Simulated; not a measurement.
The input, for the program:

```yaml
crystal:
  periodic: [false, false, false]
  atoms:
    - {symbol: In, position_ang: [0.000000, 0.000000, 0.000000]}
    - {symbol: H, position_ang: [1.030800, 1.030800, 1.030800]}
    - {symbol: H, position_ang: [-1.030800, -1.030800, 1.030800]}
    - {symbol: H, position_ang: [-1.030800, 1.030800, -1.030800]}
    - {symbol: H, position_ang: [1.030800, -1.030800, -1.030800]}
basis:
  gaussian: {orbitals: def2-SVP}
total_charge: -1
magnetization: {spin_polarized: false}
correlation: {method: ccsd, electrons: outside_noble_gas}
output: {forces: true}
```

```sh
$ dft run in.yaml --threads 1 --pin off --events-out ev --progress --plain --max-ram 2393MiB
```

Log:

```
543 factors; integrals over basis functions are off by at most 3.9e-4 eV
mean field evaluation 1: about -5210.2671 eV, gradient 1.1e1 eV
mean field evaluation 2: about -5210.2776 eV, gradient 1.1e1 eV
mean field evaluation 4: about -5210.8295 eV, gradient 9.4e-1 eV
mean field evaluation 8: about -5210.8341 eV, gradient 1.9e-4 eV
mean field evaluation 16: about -5210.8341 eV, gradient 1.0e-6 eV
mean field -5210.83408107 eV, -191.4946204490 hartree, gradient 1.0e-6 eV, S^2 0.000000; 0 other end points of the search recorded, 0 dependent functions left out
9 core orbitals not correlated: weight in the atoms' cores, before any rotation towards them, 0.996 or more for the frozen orbitals, at most 0.003 for the correlated occupied ones
reference -5210.83408107 eV, -191.4946204490 hartree; 4, 4 occupied and 33, 33 virtual orbitals, 543 factors
second order -2.59810803 eV of doubles, -0.00000000 eV of singles
cycle   1  -3.14762465 eV  change   -5.5e-1 eV  update   5.8e-2
cycle   2  -3.37115961 eV  change   -2.2e-1 eV  update   2.2e-2
cycle   3  -3.37441849 eV  change   -3.3e-3 eV  update   5.0e-3
cycle   4  -3.37419420 eV  change    2.2e-4 eV  update   1.4e-3
cycle   5  -3.37407805 eV  change    1.2e-4 eV  update   3.9e-4
cycle   6  -3.37397286 eV  change    1.1e-4 eV  update   7.2e-5
cycle   7  -3.37401131 eV  change   -3.8e-5 eV  update   1.7e-5
cycle   8  -3.37401102 eV  change    3.0e-7 eV  update   3.7e-6
the calculation of the forces begins
Total energy: -5214.20809208 eV, -191.6186130668 hartree
Atom 0 at     0.000000     0.000000     0.000000 Å, force     0.000000     0.000000     0.000000 eV/Å
Atom 1 at     1.030800     1.030800     1.030800 Å, force     0.188052     0.188052     0.188052 eV/Å
Atom 2 at    -1.030800    -1.030800     1.030800 Å, force    -0.188052    -0.188052     0.188052 eV/Å
Atom 3 at    -1.030800     1.030800    -1.030800 Å, force    -0.188052     0.188052    -0.188052 eV/Å
Atom 4 at     1.030800    -1.030800    -1.030800 Å, force     0.188052    -0.188052    -0.188052 eV/Å
Dipole moment:    -0.000000    -0.000000     0.000000 e Å
```

Forces (eV/Å):
```
In   0.000  0.000  0.000
H    0.188  0.188  0.188
H   -0.188 -0.188  0.188
H   -0.188  0.188 -0.188
H    0.188 -0.188 -0.188
```

Ran on 1 thread of Intel Xeon 6975P-C, shared host: 0.69 s wall, 0.12 GiB peak host memory.
